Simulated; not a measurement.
Input file for the program: R-SVWN5/def2-TZVPPD on CH4O (SMILES CO) with ghost functions. Files ending in .json are basis or fitting sets from the Basis Set Exchange.

Input:
```yaml
crystal:
  periodic: [false, false, false]
  atoms:
    - {symbol: C, position_ang: [-0.47858127, 0.52134163, 3.92918105]}
    - {symbol: O, position_ang: [0.49295317, -0.28558167, 3.27409347]}
    - {symbol: H, position_ang: [-1.47742794, 0.38752252, 3.50111109]}
    - {symbol: H, position_ang: [-0.17629681, 1.55667371, 3.78209592]}
    - {symbol: H, position_ang: [-0.51843222, 0.31863565, 5.00401835]}
    - {symbol: H, position_ang: [0.25536809, -1.21148792, 3.38695573]}
basis:
  gaussian:
    orbitals: def2-TZVPPD.json
    ghost_atoms:
      - {symbol: Si, position_ang: [0.07789432, 0.11017573, 0.28409625]}
      - {symbol: H, position_ang: [-1.12810851, -0.52551702, 0.86186070]}
      - {symbol: H, position_ang: [0.30971708, 1.43223084, 0.90175857]}
      - {symbol: H, position_ang: [-0.16681850, 0.30886611, -1.16749327]}
      - {symbol: H, position_ang: [1.25435851, -0.76945553, 0.44246395]}
hamiltonian:
  xc: {name: SVWN5}
scf: {lower_state_search: off}
```

It printed:

```
WARN dft: RAYON_NUM_THREADS=1 ignored (pool sized by the plan → 1); use --threads N
Functional definition: SVWN5
these checks for a lower state are left out or cut short: stability, starts, cluster_reference, orbital_swaps, neighbouring_geometries, increment
integrals: 0.16 GiB planned
1104 factors; their error is unknown
mean field: 1.24 GiB planned
mean field evaluation 1: about -3117.3859 eV, gradient 6.2e1 eV
mean field evaluation 2: about -3095.4600 eV, gradient 1.2e2 eV
mean field evaluation 4: about -3124.8721 eV, gradient 8.9e0 eV
mean field evaluation 8: about -3125.0216 eV, gradient 2.7e-2 eV
mean field evaluation 16: about -3125.0029 eV, gradient 8.4e-6 eV
mean field -3125.00291026 eV, -114.8417387492 hartree, gradient 8.4e-6 eV, S^2 0.000000; 0 other end points of the search recorded, 0 dependent functions left out
reference -3125.00295015 eV, -114.8417402148 hartree; 9, 9 occupied and 252, 252 virtual orbitals, 1104 factors
Total energy: -3125.00295015 eV, -114.8417402148 hartree
Checks for a lower state left out: stability, starts, cluster_reference, orbital_swaps, neighbouring_geometries, increment
```

Self-consistency was reached.

Cost: roughly 2.4 core-seconds.
